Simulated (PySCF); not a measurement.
CH₄, SMILES C. Heavy atoms are numbered as in [CH4:1]. Hydrogens are named by the atom that carries them.

Geometry optimised at PBE0-D3(BJ)/def2-TZVPD.

All values below come from ωB97X/def2-TZVPD (PySCF).

ESP charges are fitted to the potential on shells at 1.4 to 2.0 van der Waals radii. Atomic charges (e), one atom of each kind:

| atom | ESP fit | IAO | meta-Löwdin |
|---|---|---|---|
| C1 (CH4) | -0.73 | -0.59 | [?] |
| H on C1 | 0.18 | 0.15 | [?] |

Question: Complete the blanks. (Estimate from the structure and the level; the computed values follow.)

Answer: 
- C1 (CH4), meta-Löwdin: -0.48
- H on C1, meta-Löwdin: 0.12
